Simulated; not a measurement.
B20 (FeSi-type) RuSi was calculated with PBE (plane waves, PAW).

Run with plane-wave cutoff 520 eV, 8×8×8 k mesh, Fermi–Dirac smearing 0.01 eV, no spin polarisation, scalar-relativistic PAW data made under PBE.

Computed at the level's own relaxed cell.

Q: What does this level give for the direct gap at Γ, bulk modulus and pressure derivative B′ of the bulk modulus?

A: 
* **direct gap at Γ**: 1.31 eV
* **bulk modulus**: 207 GPa
* **pressure derivative B′ of the bulk modulus**: 5.4

Note: the bulk modulus comes from volumes at which shape and atoms were relaxed.

Spin–orbit coupling is not included.

Static lattice: no zero-point or thermal effects.

The result took roughly 11 core-minutes.

The program is a first-principles code.
